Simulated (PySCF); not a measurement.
# Ways to converge the SCF of SO2²⁺, part 2 of 4

PySCF 2.14.0; each run moves one setting of the base script, with the edits that it forces. Earlier steps stand in the parts before.

## (4) Convergence threshold 1e-16 hartree

Run 2 changes convergence threshold: default → 1e-16 hartree.

The input, input.py:

```python
from pyscf import gto, scf

mol = gto.M(
    atom='S 0 0 0; O 0 0 1.3951; O 0 0 -1.3951',
    basis='6-31+g*',
    charge=2,
    spin=0,
    symmetry=True,
    verbose=4,
)
mf = scf.UHF(mol)
mf.conv_tol = 1e-16
mf.kernel()
mf.analyze()
print('orbital energies (hartree):', [e[max(0, n-3):n+3].round(4) for e, n in zip(mf.mo_energy, mol.nelec)])
```

Run with:

```console
$ OMP_NUM_THREADS=1 python input.py
```

Output:

```text
[lines on the frontier levels of each cycle are left out]
[... 7 set-up lines left out, the same as in an earlier log ...]
[INPUT] symmetry True subgroup None
[... 7 set-up lines left out, the same as in an earlier log ...]
point group symmetry = Dooh
symmetry origin: [0. 0. 0.]
symmetry axis x: [1. 0. 0.]
symmetry axis y: [0. 1. 0.]
symmetry axis z: [0. 0. 1.]
num. orbitals of irrep A1g = 14
num. orbitals of irrep E1gx = 5
num. orbitals of irrep E1gy = 5
num. orbitals of irrep A1u = 12
num. orbitals of irrep E1uy = 8
num. orbitals of irrep E1ux = 8
num. orbitals of irrep E2gx = 2
num. orbitals of irrep E2gy = 2
num. orbitals of irrep E2uy = 1
num. orbitals of irrep E2ux = 1
[... 6 set-up lines left out, the same as in an earlier log ...]
******** <class 'pyscf.scf.uhf_symm.SymAdaptedUHF'> ********
method = SymAdaptedUHF
[... 7 set-up lines left out, the same as in an earlier log ...]
SCF conv_tol = 1e-16
[... 5 set-up lines left out, the same as in an earlier log ...]
Freeze 0 electrons in irreps []
    30 free electrons in irreps A1g E1gx E1gy A1u E1uy E1ux E2gx E2gy E2uy E2ux
Set gradient conv threshold to 1e-08
init E= -548.589490940002
cycle= 1 E= -545.644176454067  delta_E= 2.95  |g|= 0.741  |ddm|= 1.81
cycle= 2 E= -545.882923512387  delta_E= -0.239  |g|= 0.374  |ddm|= 1.17
cycle= 3 E= -545.93369614996  delta_E= -0.0508  |g|= 0.169  |ddm|= 0.453
cycle= 4 E= -545.943658176577  delta_E= -0.00996  |g|= 0.0146  |ddm|= 0.113
cycle= 5 E= -545.943808598518  delta_E= -0.00015  |g|= 0.00341  |ddm|= 0.0263
cycle= 6 E= -545.943817284194  delta_E= -8.69e-06  |g|= 0.000852  |ddm|= 0.00651
cycle= 7 E= -545.943818964465  delta_E= -1.68e-06  |g|= 0.000589  |ddm|= 0.00229
cycle= 8 E= -545.943820602688  delta_E= -1.64e-06  |g|= 0.000372  |ddm|= 0.00315
cycle= 9 E= -545.943821485365  delta_E= -8.83e-07  |g|= 0.000209  |ddm|= 0.00254
cycle= 10 E= -545.943821812641  delta_E= -3.27e-07  |g|= 6.01e-05  |ddm|= 0.0021
[... 9 lines of further cycles left out ...]
cycle= 20 E= -545.943821828171  delta_E= 2.27e-13  |g|= 5.44e-09  |ddm|= 1.42e-08
cycle= 21 E= -545.943821828172  delta_E= -4.55e-13  |g|= 5.47e-09  |ddm|= 5.29e-09
cycle= 22 E= -545.94382182817  delta_E= 1.25e-12  |g|= 5.22e-09  |ddm|= 9.3e-10
cycle= 23 E= -545.943821828171  delta_E= -9.09e-13  |g|= 6.79e-09  |ddm|= 3.07e-08
cycle= 24 E= -545.943821828172  delta_E= -9.09e-13  |g|= 5.42e-09  |ddm|= 1.05e-08
cycle= 25 E= -545.94382182817  delta_E= 1.82e-12  |g|= 5.15e-09  |ddm|= 2.87e-09
cycle= 26 E= -545.943821828172  delta_E= -1.36e-12  |g|= 5.06e-09  |ddm|= 1.37e-09
cycle= 27 E= -545.943821828171  delta_E= 9.09e-13  |g|= 4.35e-09  |ddm|= 1.18e-08
cycle= 28 E= -545.943821828171  delta_E= -4.55e-13  |g|= 4.15e-09  |ddm|= 1.16e-09
cycle= 29 E= -545.943821828171  delta_E=    0  |g|= 4.1e-09  |ddm|= 5.54e-10
Extra cycle  E= -545.943821828171  delta_E=    0  |g|= 3.66e-09  |ddm|= 6.71e-09
converged SCF energy = -545.943821828171  <S^2> = 3.5527137e-15  2S+1 = 1
**** SCF Summaries ****
Total Energy =                        -545.943821828171394
Nuclear Repulsion Energy =             109.241657762855738
One-electron Energy =                 -948.268901549947714
Two-electron Energy =                  293.083421958920553
Two-electron Coulomb Energy =          333.727213819884696
DFT Exchange-Correlation Energy =      -40.643791860964143
TODO: total wave-function symmetry for Dooh
alpha occupancy for each irrep:    A1g E1gx E1gy  A1u E1uy E1ux E2gx E2gy E2uy E2ux
                                     5    1    1    4    2    2    0    0    0    0
beta  occupancy for each irrep:    A1g E1gx E1gy  A1u E1uy E1ux E2gx E2gy E2uy E2ux
                                     5    1    1    4    2    2    0    0    0    0
**** MO energy ****
alpha MO #1 (A1g #1), energy= -92.9708871241008 occ= 1
alpha MO #2 (A1u #1), energy= -21.4132794544135 occ= 1
alpha MO #3 (A1g #2), energy= -21.4132277122775 occ= 1
alpha MO #4 (A1g #3), energy= -9.9487035863666 occ= 1
alpha MO #5 (A1u #2), energy= -7.63223377649219 occ= 1
alpha MO #6 (E1uy #1), energy= -7.63193386965 occ= 1
alpha MO #7 (E1ux #1), energy= -7.63193386965 occ= 1
alpha MO #8 (A1g #4), energy= -2.2283702292794 occ= 1
alpha MO #9 (A1u #3), energy= -2.14546575229593 occ= 1
alpha MO #10 (A1g #5), energy= -1.50898900811277 occ= 1
alpha MO #11 (E1uy #2), energy= -1.35655899575803 occ= 1
alpha MO #12 (E1ux #2), energy= -1.35655899575803 occ= 1
alpha MO #13 (A1u #4), energy= -1.34414306904014 occ= 1
alpha MO #14 (E1gx #1), energy= -1.23437167568034 occ= 1
alpha MO #15 (E1gy #1), energy= -1.23437167568034 occ= 1
alpha MO #16 (A1g #6), energy= -0.684007493355432 occ= 0
alpha MO #17 (E1uy #3), energy= -0.608460132930962 occ= 0
alpha MO #18 (E1ux #3), energy= -0.608460132930962 occ= 0
alpha MO #19 (A1g #7), energy= -0.291834908166406 occ= 0
alpha MO #20 (E1uy #4), energy= -0.252633549789314 occ= 0
alpha MO #21 (E1ux #4), energy= -0.252633549789314 occ= 0
alpha MO #22 (A1u #5), energy= -0.239345240541176 occ= 0
alpha MO #23 (A1g #8), energy= -0.142170270081472 occ= 0
alpha MO #24 (E1gx #2), energy= -0.130186041240838 occ= 0
alpha MO #25 (E1gy #2), energy= -0.130186041240838 occ= 0
alpha MO #26 (A1u #6), energy= -0.0847123955992175 occ= 0
alpha MO #27 (E1uy #5), energy= -0.0386065139538323 occ= 0
alpha MO #28 (E1ux #5), energy= -0.0386065139538323 occ= 0
alpha MO #29 (A1g #9), energy= -0.0381863795389656 occ= 0
alpha MO #30 (A1u #7), energy= -0.019735233121736 occ= 0
alpha MO #31 (E1uy #6), energy= 0.0972693631967536 occ= 0
alpha MO #32 (E1ux #6), energy= 0.0972693631967536 occ= 0
alpha MO #33 (A1u #8), energy= 0.154966026054649 occ= 0
alpha MO #34 (E2gx #1), energy= 0.176136326684612 occ= 0
alpha MO #35 (E2gy #1), energy= 0.176136326684612 occ= 0
alpha MO #36 (E1gx #3), energy= 0.253206027255825 occ= 0
alpha MO #37 (E1gy #3), energy= 0.253206027255825 occ= 0
alpha MO #38 (A1g #10), energy= 0.266910850455337 occ= 0
alpha MO #39 (A1u #9), energy= 0.321318362556205 occ= 0
alpha MO #40 (A1g #11), energy= 0.675074269548733 occ= 0
alpha MO #41 (E1gx #4), energy= 0.826053669233025 occ= 0
alpha MO #42 (E1gy #4), energy= 0.826053669233025 occ= 0
alpha MO #43 (E1uy #7), energy= 0.904351508526646 occ= 0
alpha MO #44 (E1ux #7), energy= 0.904351508526646 occ= 0
alpha MO #45 (A1u #10), energy= 1.01905676999684 occ= 0
alpha MO #46 (A1g #12), energy= 1.14178347407253 occ= 0
alpha MO #47 (A1g #13), energy= 1.27487379265793 occ= 0
alpha MO #48 (E2uy #1), energy= 1.36738027398706 occ= 0
alpha MO #49 (E2ux #1), energy= 1.36738027398706 occ= 0
alpha MO #50 (E2gx #2), energy= 1.4299106185627 occ= 0
alpha MO #51 (E2gy #2), energy= 1.4299106185627 occ= 0
alpha MO #52 (A1u #11), energy= 1.49989225872891 occ= 0
alpha MO #53 (E1uy #8), energy= 1.50415945425869 occ= 0
alpha MO #54 (E1ux #8), energy= 1.50415945425869 occ= 0
alpha MO #55 (E1gx #5), energy= 1.93195138886731 occ= 0
alpha MO #56 (E1gy #5), energy= 1.93195138886731 occ= 0
alpha MO #57 (A1g #14), energy= 2.54801606318909 occ= 0
alpha MO #58 (A1u #12), energy= 2.74710639504869 occ= 0
beta  MO #1 (A1g #1), energy= -92.9708871228353 occ= 1
beta  MO #2 (A1u #1), energy= -21.4132794571507 occ= 1
beta  MO #3 (A1g #2), energy= -21.4132277150162 occ= 1
beta  MO #4 (A1g #3), energy= -9.94870358469735 occ= 1
beta  MO #5 (A1u #2), energy= -7.6322337753601 occ= 1
beta  MO #6 (E1uy #1), energy= -7.63193386726771 occ= 1
beta  MO #7 (E1ux #1), energy= -7.63193386726771 occ= 1
beta  MO #8 (A1g #4), energy= -2.22837023154633 occ= 1
beta  MO #9 (A1u #3), energy= -2.14546575828701 occ= 1
beta  MO #10 (A1g #5), energy= -1.50898900969326 occ= 1
beta  MO #11 (E1uy #2), energy= -1.35655899660307 occ= 1
beta  MO #12 (E1ux #2), energy= -1.35655899660307 occ= 1
beta  MO #13 (A1u #4), energy= -1.34414307779794 occ= 1
beta  MO #14 (E1gx #1), energy= -1.23437168840075 occ= 1
beta  MO #15 (E1gy #1), energy= -1.23437168840075 occ= 1
beta  MO #16 (A1g #6), energy= -0.684007491039369 occ= 0
beta  MO #17 (E1uy #3), energy= -0.608460131367789 occ= 0
beta  MO #18 (E1ux #3), energy= -0.608460131367789 occ= 0
beta  MO #19 (A1g #7), energy= -0.291834907725212 occ= 0
beta  MO #20 (E1uy #4), energy= -0.252633549262014 occ= 0
beta  MO #21 (E1ux #4), energy= -0.252633549262014 occ= 0
beta  MO #22 (A1u #5), energy= -0.23934524053412 occ= 0
beta  MO #23 (A1g #8), energy= -0.142170270009447 occ= 0
beta  MO #24 (E1gx #2), energy= -0.130186041889311 occ= 0
beta  MO #25 (E1gy #2), energy= -0.130186041889311 occ= 0
beta  MO #26 (A1u #6), energy= -0.0847123955618936 occ= 0
beta  MO #27 (E1uy #5), energy= -0.0386065142822596 occ= 0
beta  MO #28 (E1ux #5), energy= -0.0386065142822596 occ= 0
beta  MO #29 (A1g #9), energy= -0.0381863796731605 occ= 0
beta  MO #30 (A1u #7), energy= -0.0197352331074794 occ= 0
beta  MO #31 (E1uy #6), energy= 0.0972693653559806 occ= 0
beta  MO #32 (E1ux #6), energy= 0.0972693653559806 occ= 0
beta  MO #33 (A1u #8), energy= 0.154966025780351 occ= 0
beta  MO #34 (E2gx #1), energy= 0.176136335283822 occ= 0
beta  MO #35 (E2gy #1), energy= 0.176136335283822 occ= 0
beta  MO #36 (E1gx #3), energy= 0.253206029484392 occ= 0
beta  MO #37 (E1gy #3), energy= 0.253206029484392 occ= 0
beta  MO #38 (A1g #10), energy= 0.266910851691678 occ= 0
beta  MO #39 (A1u #9), energy= 0.321318362717518 occ= 0
beta  MO #40 (A1g #11), energy= 0.675074269009629 occ= 0
beta  MO #41 (E1gx #4), energy= 0.826053665867678 occ= 0
beta  MO #42 (E1gy #4), energy= 0.826053665867678 occ= 0
beta  MO #43 (E1uy #7), energy= 0.904351504603364 occ= 0
beta  MO #44 (E1ux #7), energy= 0.904351504603364 occ= 0
beta  MO #45 (A1u #10), energy= 1.0190567674911 occ= 0
beta  MO #46 (A1g #12), energy= 1.14178347176566 occ= 0
beta  MO #47 (A1g #13), energy= 1.27487379166193 occ= 0
beta  MO #48 (E2uy #1), energy= 1.36738027045066 occ= 0
beta  MO #49 (E2ux #1), energy= 1.36738027045066 occ= 0
beta  MO #50 (E2gx #2), energy= 1.42991061499946 occ= 0
beta  MO #51 (E2gy #2), energy= 1.42991061499946 occ= 0
beta  MO #52 (A1u #11), energy= 1.49989225694454 occ= 0
beta  MO #53 (E1uy #8), energy= 1.5041594520072 occ= 0
beta  MO #54 (E1ux #8), energy= 1.5041594520072 occ= 0
beta  MO #55 (E1gx #5), energy= 1.93195138718553 occ= 0
beta  MO #56 (E1gy #5), energy= 1.93195138718553 occ= 0
beta  MO #57 (A1g #14), energy= 2.54801606125205 occ= 0
beta  MO #58 (A1u #12), energy= 2.74710639340775 occ= 0
 ** Mulliken pop alpha/beta on meta-lowdin orthogonal AOs **
 ** Mulliken pop       alpha | beta **
pop of  0 S 1s        1.00000 | 1.00000
pop of  0 S 2s        0.99999 | 0.99999
pop of  0 S 3s        0.52493 | 0.52493
pop of  0 S 4s        0.01117 | 0.01117
pop of  0 S 5s        0.00045 | 0.00045
pop of  0 S 2px       0.99999 | 0.99999
pop of  0 S 2py       0.99999 | 0.99999
pop of  0 S 2pz       0.99999 | 0.99999
pop of  0 S 3px       0.38414 | 0.38414
pop of  0 S 3py       0.38414 | 0.38414
pop of  0 S 3pz       0.39509 | 0.39509
pop of  0 S 4px       0.01463 | 0.01463
pop of  0 S 4py       0.01463 | 0.01463
pop of  0 S 4pz       0.01938 | 0.01938
pop of  0 S 5px       0.00060 | 0.00060
pop of  0 S 5py       0.00060 | 0.00060
pop of  0 S 5pz       0.00582 | 0.00582
pop of  0 S 3dxy      0.00000 | 0.00000
pop of  0 S 3dyz      0.03161 | 0.03161
pop of  0 S 3dz^2     0.00642 | 0.00642
pop of  0 S 3dxz      0.03161 | 0.03161
pop of  0 S 3dx2-y2    0.00000 | 0.00000
pop of  1 O 1s        1.00000 | 1.00000
pop of  1 O 2s        0.90100 | 0.90100
pop of  1 O 3s        0.00266 | 0.00266
pop of  1 O 4s        0.00078 | 0.00078
pop of  1 O 2px       0.76756 | 0.76756
pop of  1 O 2py       0.76756 | 0.76756
pop of  1 O 2pz       0.60181 | 0.60181
pop of  1 O 3px       0.00558 | 0.00558
pop of  1 O 3py       0.00558 | 0.00558
pop of  1 O 3pz       0.00402 | 0.00402
pop of  1 O 4px       0.00353 | 0.00353
pop of  1 O 4py       0.00353 | 0.00353
pop of  1 O 4pz       0.00091 | 0.00091
pop of  1 O 3dxy      0.00000 | 0.00000
pop of  1 O 3dyz      0.00785 | 0.00785
pop of  1 O 3dz^2     0.00722 | 0.00722
pop of  1 O 3dxz      0.00785 | 0.00785
pop of  1 O 3dx2-y2    0.00000 | 0.00000
pop of  2 O 1s        1.00000 | 1.00000
pop of  2 O 2s        0.90100 | 0.90100
pop of  2 O 3s        0.00266 | 0.00266
pop of  2 O 4s        0.00078 | 0.00078
pop of  2 O 2px       0.76756 | 0.76756
pop of  2 O 2py       0.76756 | 0.76756
pop of  2 O 2pz       0.60181 | 0.60181
pop of  2 O 3px       0.00558 | 0.00558
pop of  2 O 3py       0.00558 | 0.00558
pop of  2 O 3pz       0.00402 | 0.00402
pop of  2 O 4px       0.00353 | 0.00353
pop of  2 O 4py       0.00353 | 0.00353
pop of  2 O 4pz       0.00091 | 0.00091
pop of  2 O 3dxy      0.00000 | 0.00000
pop of  2 O 3dyz      0.00785 | 0.00785
pop of  2 O 3dz^2     0.00722 | 0.00722
pop of  2 O 3dxz      0.00785 | 0.00785
pop of  2 O 3dx2-y2    0.00000 | 0.00000
In total            15.00000 | 15.00000
 ** Mulliken atomic charges   ( Nelec_alpha | Nelec_beta ) **
charge of  0S =      2.34966  (     6.82517      6.82517 )
charge of  1O =     -0.17483  (     4.08742      4.08742 )
charge of  2O =     -0.17483  (     4.08742      4.08742 )

WARN: System has nonzero charge 2; the dipole moment is origin-dependent.
Location of origin: [0. 0. 0.]

Dipole moment(X, Y, Z, Debye):  0.00000,  0.00000,  0.00000
orbital energies (hartree): [array([-1.3441, -1.2344, -1.2344, -0.684 , -0.6085, -0.6085]), array([-1.3441, -1.2344, -1.2344, -0.684 , -0.6085, -0.6085])]
```

It took 2.2 s on 1 thread of Arm Neoverse N1, shared host.

Result: E(SCF) = -545.943822 Eh (no change), 29 cycles.

(Continued in part 3 of 4.)
